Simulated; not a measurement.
# Nudged elastic band run: CH8BP

The input (input.yaml):

```yaml
crystal:
  periodic: [false, false, false]
  atoms:
    - { symbol: B, position_ang: [0.040577, 0.246049, 0.511053] }
    - { symbol: C, position_ang: [0.038321, 0.67223, 2.01306] }
    - { symbol: H, position_ang: [-0.898846, 0.482413, 2.547422] }
    - { symbol: H, position_ang: [0.883611, 0.298497, 2.600997] }
    - { symbol: H, position_ang: [0.152851, 1.773098, 1.986684] }
    - { symbol: H, position_ang: [1.066968, 0.01524, -0.06229] }
    - { symbol: H, position_ang: [-0.975118, 0.22082, -0.124198] }
    - { symbol: P, position_ang: [-0.315792, -3.623876, 0.564025] }
    - { symbol: H, position_ang: [-0.801764, -3.097111, -0.66577] }
    - { symbol: H, position_ang: [1.037712, -3.295648, 0.268796] }
    - { symbol: H, position_ang: [-0.547017, -2.41041, 1.274921] }
basis:
  gaussian: { orbitals: "6-31G*" }
hamiltonian:
  xc: b3lyp
neb:
  order_check: false
  images: 7
  f_tol: 0.05
  max_iterations: 60
  final_atoms:
    - { symbol: B, position_ang: [0.15326734, -1.13127522, -0.69391652] }
    - { symbol: C, position_ang: [-0.21727115, 0.69138903, 3.03046171] }
    - { symbol: H, position_ang: [-0.88058207, 1.27071334, 3.67823752] }
    - { symbol: H, position_ang: [0.78528398, 0.6659215, 3.46500262] }
    - { symbol: H, position_ang: [-0.17562339, 1.15884918, 2.04288258] }
    - { symbol: H, position_ang: [1.19463287, -0.57373792, -0.52700596] }
    - { symbol: H, position_ang: [-0.81821191, -0.51093227, -1.00176968] }
    - { symbol: P, position_ang: [-0.01739821, -2.93413584, -0.21305719] }
    - { symbol: H, position_ang: [-0.92481352, -3.48007188, -1.15093022] }
    - { symbol: H, position_ang: [1.18027633, -3.54649909, -0.65078857] }
    - { symbol: H, position_ang: [-0.59805727, -0.32891884, 2.9355837] }
  initial_path:
    images:
      - { positions_ang: [[0.040577, 0.246049, 0.511053], [0.038321, 0.67223, 2.01306], [-0.898846, 0.482413, 2.547422], [0.883611, 0.298497, 2.600997], [0.152851, 1.773098, 1.986684], [1.066968, 0.01524, -0.06229], [-0.975118, 0.22082, -0.124198], [-0.315792, -3.623876, 0.564025], [-0.801764, -3.097111, -0.66577], [1.037712, -3.295648, 0.268796], [-0.547017, -2.41041, 1.274921]] }
      - { positions_ang: [[0.02738727, 0.18525928, 0.38379827], [0.02924642, 0.50355523, 1.99778874], [-0.92235957, 0.28207309, 2.49278251], [0.85689069, 0.04643312, 2.52947247], [0.17222202, 1.5843843, 2.07092009], [1.0537101, 0.01417641, -0.19682665], [-0.99308067, 0.16513127, -0.2395133], [-0.30612063, -3.23761966, 0.59680967], [-0.81308123, -3.03698766, -0.58616597], [1.02432831, -3.1274079, 0.46539506], [-0.44763972, -2.09769549, 1.40023911]] }
      - { positions_ang: [[0.01419754, 0.12446956, 0.25654354], [0.02017183, 0.33488047, 1.98251749], [-0.94587313, 0.08173319, 2.43814302], [0.83017039, -0.20563076, 2.45794793], [0.19159305, 1.39567061, 2.15515617], [1.0404522, 0.01311281, -0.33136329], [-1.01104333, 0.10944254, -0.35482859], [-0.29644926, -2.85136332, 0.62959433], [-0.82439847, -2.97686432, -0.50656195], [1.01094463, -2.9591678, 0.66199413], [-0.34826245, -1.78498098, 1.52555723]] }
      - { positions_ang: [[0.00100782, 0.06367984, 0.12928881], [0.01109725, 0.1662057, 1.96724623], [-0.9693867, -0.11860672, 2.38350353], [0.80345008, -0.45769463, 2.3864234], [0.21096407, 1.20695691, 2.23939226], [1.02719431, 0.01204922, -0.46589994], [-1.029006, 0.05375381, -0.47014389], [-0.2867779, -2.46510698, 0.662379], [-0.8357157, -2.91674099, -0.42695792], [0.99756094, -2.79092769, 0.85859319], [-0.24888517, -1.47226647, 1.65087534]] }
      - { positions_ang: [[-0.01218191, 0.00289012, 0.00203408], [0.00202267, -0.00246906, 1.95197498], [-0.99290027, -0.31894662, 2.32886404], [0.77672978, -0.70975851, 2.31489886], [0.23033509, 1.01824321, 2.32362834], [1.01393641, 0.01098563, -0.60043659], [-1.04696867, -0.00193492, -0.58545919], [-0.27710653, -2.07885063, 0.69516366], [-0.84703293, -2.85661765, -0.3473539], [0.98417726, -2.62268759, 1.05519225], [-0.1495079, -1.15955197, 1.77619345]] }
      - { positions_ang: [[0.0291804, -0.28065122, -0.17195357], [-0.05280079, 0.17099546, 2.22159666], [-0.96482072, 0.07846837, 2.66620741], [0.77886833, -0.36583851, 2.6024248], [0.12884547, 1.0533947, 2.2534419], [1.05911052, -0.13519526, -0.58207893], [-0.98977948, -0.12918426, -0.68953681], [-0.21217945, -2.29267194, 0.46810845], [-0.86647808, -3.0124812, -0.54824798], [1.03320203, -2.85364047, 0.62869705], [-0.26164524, -0.95189368, 2.06604101]] }
      - { positions_ang: [[0.07054272, -0.56419255, -0.34594122], [-0.10762424, 0.34445999, 2.49121835], [-0.93674117, 0.47588336, 3.00355078], [0.78100688, -0.02191851, 2.88995074], [0.02735585, 1.0885462, 2.18325546], [1.10428464, -0.28137615, -0.56372127], [-0.93259029, -0.2564336, -0.79361444], [-0.14725237, -2.50649324, 0.24105323], [-0.88592323, -3.16834476, -0.74914206], [1.0822268, -3.08459334, 0.20220184], [-0.37378258, -0.7442354, 2.35588857]] }
      - { positions_ang: [[0.11190503, -0.84773388, -0.51992887], [-0.1624477, 0.51792451, 2.76084003], [-0.90866162, 0.87329835, 3.34089415], [0.78314543, 0.3220015, 3.17747668], [-0.07413377, 1.12369769, 2.11306902], [1.14945875, -0.42755703, -0.54536361], [-0.8754011, -0.38368293, -0.89769206], [-0.08232529, -2.72031454, 0.01399802], [-0.90536838, -3.32420832, -0.95003614], [1.13125157, -3.31554622, -0.22429336], [-0.48591993, -0.53657712, 2.64573614]] }
      - { positions_ang: [[0.15326734, -1.13127522, -0.69391652], [-0.21727115, 0.69138903, 3.03046171], [-0.88058207, 1.27071334, 3.67823752], [0.78528398, 0.6659215, 3.46500262], [-0.17562339, 1.15884918, 2.04288258], [1.19463287, -0.57373792, -0.52700596], [-0.81821191, -0.51093227, -1.00176968], [-0.01739821, -2.93413584, -0.21305719], [-0.92481352, -3.48007188, -1.15093022], [1.18027633, -3.54649909, -0.65078857], [-0.59805727, -0.32891884, 2.9355837]] }
```

Command:

```bash
$ dft run input.yaml --threads 1 --pin off --max-ram 2048MiB --backend cpu --events-out ev --progress --plain --runs-dir out
```

Output, in part (warnings, iteration lines, the closing report on the highest movable image, with atoms numbered from 0):

```
NEB end point (image 0): max|allowed force component| = 8.208e-3 eV/Å (the criterion of neb.relax_end_points is 1.000e-2)
NEB end point (image 8): max|allowed force component| = 1.079e-2 eV/Å (the criterion of neb.relax_end_points is 1.000e-2)
NEB iter   1: max|band force component| = 2.194e1 eV/Å  barrier→ = 5.3667 eV  barrier← = 5.7258 eV  Δτ_max = 0.2000 Å  (216 SCF iters)
NEB iter   2: max|band force component| = 2.994e0 eV/Å  barrier→ = 3.6198 eV  barrier← = 3.9789 eV  Δτ_max = 0.2000 Å  (182 SCF iters)
NEB iter   3: max|band force component| = 2.616e0 eV/Å  barrier→ = 2.9965 eV  barrier← = 3.3556 eV  Δτ_max = 0.2000 Å  (185 SCF iters)
NEB iter   4: max|band force component| = 1.768e0 eV/Å  barrier→ = 2.9097 eV  barrier← = 3.2688 eV  Δτ_max = 0.2000 Å  (185 SCF iters)
NEB iter   5: max|band force component| = 1.244e0 eV/Å  barrier→ = 1.9573 eV  barrier← = 2.3164 eV  Δτ_max = 0.1042 Å  (188 SCF iters)
NEB iter   6: max|band force component| = 8.301e-1 eV/Å  barrier→ = 1.3825 eV  barrier← = 1.7415 eV  Δτ_max = 0.1013 Å  (183 SCF iters)
NEB iter   7: max|band force component| = 8.412e-1 eV/Å  barrier→ = 1.4606 eV  barrier← = 1.8197 eV  Δτ_max = 0.0502 Å  (187 SCF iters)
NEB iter   8: max|band force component| = 2.194e0 eV/Å  barrier→ = 1.4510 eV  barrier← = 1.8101 eV  CI = image 3  Δτ_max = 0.1007 Å  (179 SCF iters)
NEB iter   9: max|band force component| = 1.430e0 eV/Å  barrier→ = 1.6809 eV  barrier← = 2.0400 eV  CI = image 3  Δτ_max = 0.2000 Å  (180 SCF iters)
NEB iter  10: max|band force component| = 7.472e-1 eV/Å  barrier→ = 2.0477 eV  barrier← = 2.4068 eV  CI = image 3  Δτ_max = 0.1252 Å  (186 SCF iters)
NEB iter  11: max|band force component| = 5.415e-1 eV/Å  barrier→ = 2.0227 eV  barrier← = 2.3818 eV  CI = image 3  Δτ_max = 0.0721 Å  (186 SCF iters)
NEB iter  12: max|band force component| = 2.978e-1 eV/Å  barrier→ = 1.9775 eV  barrier← = 2.3366 eV  CI = image 3  Δτ_max = 0.1983 Å  (185 SCF iters)
NEB iter  13: max|band force component| = 4.579e-1 eV/Å  barrier→ = 1.9324 eV  barrier← = 2.2914 eV  CI = image 3  Δτ_max = 0.1001 Å  (184 SCF iters)
NEB iter  14: max|band force component| = 4.667e-1 eV/Å  barrier→ = 1.8562 eV  barrier← = 2.2153 eV  CI = image 3  Δτ_max = 0.0502 Å  (179 SCF iters)
NEB iter  15: max|band force component| = 5.412e-1 eV/Å  barrier→ = 1.8331 eV  barrier← = 2.1921 eV  CI = image 3  Δτ_max = 0.0999 Å  (172 SCF iters)
NEB iter  16: max|band force component| = 1.005e0 eV/Å  barrier→ = 1.7224 eV  barrier← = 2.0815 eV  CI = image 3  Δτ_max = 0.1007 Å  (184 SCF iters)
NEB iter  17: max|band force component| = 1.410e0 eV/Å  barrier→ = 1.5310 eV  barrier← = 1.8901 eV  CI = image 3  Δτ_max = 0.2000 Å  (181 SCF iters)
NEB iter  18: max|band force component| = 2.389e0 eV/Å  barrier→ = 1.4575 eV  barrier← = 1.8166 eV  CI = image 3  Δτ_max = 0.0981 Å  (184 SCF iters)
NEB iter  19: max|band force component| = 1.267e0 eV/Å  barrier→ = 1.3496 eV  barrier← = 1.7087 eV  CI = image 3  Δτ_max = 0.0692 Å  (180 SCF iters)
NEB iter  20: max|band force component| = 8.080e-1 eV/Å  barrier→ = 1.2891 eV  barrier← = 1.6482 eV  CI = image 3  Δτ_max = 0.1518 Å  (180 SCF iters)
NEB iter  21: max|band force component| = 5.766e-1 eV/Å  barrier→ = 1.2306 eV  barrier← = 1.5897 eV  CI = image 3  Δτ_max = 0.1179 Å  (184 SCF iters)
NEB iter  22: max|band force component| = 1.686e-1 eV/Å  barrier→ = 1.2240 eV  barrier← = 1.5831 eV  CI = image 3  Δτ_max = 0.0655 Å  (181 SCF iters)
NEB iter  23: max|band force component| = 9.614e-2 eV/Å  barrier→ = 1.2209 eV  barrier← = 1.5800 eV  CI = image 3  Δτ_max = 0.0885 Å  (180 SCF iters)
NEB iter  24: max|band force component| = 9.708e-2 eV/Å  barrier→ = 1.2178 eV  barrier← = 1.5769 eV  CI = image 3  Δτ_max = 0.0442 Å  (184 SCF iters)
NEB iter  25: max|band force component| = 7.571e-2 eV/Å  barrier→ = 1.2152 eV  barrier← = 1.5742 eV  CI = image 3  Δτ_max = 0.0442 Å  (172 SCF iters)
NEB iter  26: max|band force component| = 4.419e-2 eV/Å  barrier→ = 1.2138 eV  barrier← = 1.5728 eV  CI = image 3  Δτ_max = 0.0000 Å  (347 SCF iters)
Total energy: -11130.61711626 eV, -409.0426344195 hartree
Atom 0 at    -0.117077    -0.486401     0.415152 Å, force     0.030171    -0.033124     0.045905 eV/Å
Atom 1 at    -0.002181     0.234712     2.025662 Å, force    -0.004646     0.008677    -0.021791 eV/Å
Atom 2 at    -0.864894     0.125740     2.689756 Å, force    -0.001084     0.001016     0.000297 eV/Å
Atom 3 at     0.918550     0.018366     2.574200 Å, force    -0.003091     0.001209     0.007578 eV/Å
Atom 4 at     0.034490     1.273323     1.686682 Å, force     0.003365     0.002000     0.004056 eV/Å
Atom 5 at     0.929843    -0.326322    -0.127343 Å, force    -0.012788     0.008915    -0.013911 eV/Å
Atom 6 at    -1.165681    -0.153350    -0.045658 Å, force    -0.006537    -0.000037     0.001414 eV/Å
Atom 7 at    -0.422021    -2.665051     0.514784 Å, force    -0.012599     0.028360    -0.003623 eV/Å
Atom 8 at    -0.416984    -2.579476    -0.902201 Å, force     0.002656    -0.006076    -0.001536 eV/Å
Atom 9 at     0.955924    -3.019227     0.593067 Å, force     0.001876     0.005890     0.003416 eV/Å
Atom 10 at    -0.168465    -1.141012     1.490598 Å, force     0.002677    -0.016829    -0.021805 eV/Å
Dipole moment:     0.140064     0.103924     0.217210 e Å
```

It converged. A vibrational analysis at the climbing image gives one clearly imaginary mode, 1040i cm⁻¹: a first-order saddle point. The orbitals stay closed-shell, which can raise the energy where a bond breaks towards radicals; this wasn't checked here.

Final band (atoms are numbered from 1 in the order of the input):

```json
{"image": "0", "path coordinate (Å)": "0.00", "energy (eV)": "0.00", "B1–C2 (Å)": "1.56", "P8–H11 (Å)": "1.43", "B1–P8 (Å)": "3.89"}
{"image": "1", "path coordinate (Å)": "0.84", "energy (eV)": "0.01", "B1–C2 (Å)": "1.56", "P8–H11 (Å)": "1.43", "B1–P8 (Å)": "3.45"}
{"image": "2", "path coordinate (Å)": "1.68", "energy (eV)": "0.22", "B1–C2 (Å)": "1.58", "P8–H11 (Å)": "1.45", "B1–P8 (Å)": "2.82"}
{"image": "3", "path coordinate (Å)": "2.52", "energy (eV)": "1.21", "B1–C2 (Å)": "1.77", "P8–H11 (Å)": "1.83", "B1–P8 (Å)": "2.20"}
{"image": "4", "path coordinate (Å)": "3.36", "energy (eV)": "0.24", "B1–C2 (Å)": "2.37", "P8–H11 (Å)": "2.37", "B1–P8 (Å)": "1.96"}
{"image": "5", "path coordinate (Å)": "4.20", "energy (eV)": "-0.11", "B1–C2 (Å)": "2.85", "P8–H11 (Å)": "2.68", "B1–P8 (Å)": "1.92"}
{"image": "6", "path coordinate (Å)": "5.04", "energy (eV)": "-0.30", "B1–C2 (Å)": "3.27", "P8–H11 (Å)": "3.04", "B1–P8 (Å)": "1.88"}
{"image": "7", "path coordinate (Å)": "5.88", "energy (eV)": "-0.35", "B1–C2 (Å)": "3.73", "P8–H11 (Å)": "3.51", "B1–P8 (Å)": "1.87"}
{"image": "8", "path coordinate (Å)": "6.71", "energy (eV)": "-0.36", "B1–C2 (Å)": "4.16", "P8–H11 (Å)": "4.13", "B1–P8 (Å)": "1.87"}
```

Time of the run: 4.5 min on 1 thread of Intel(R) Xeon(R) 6975P-C (Granite Rapids), on a shared host, peak memory 0.14 GiB.
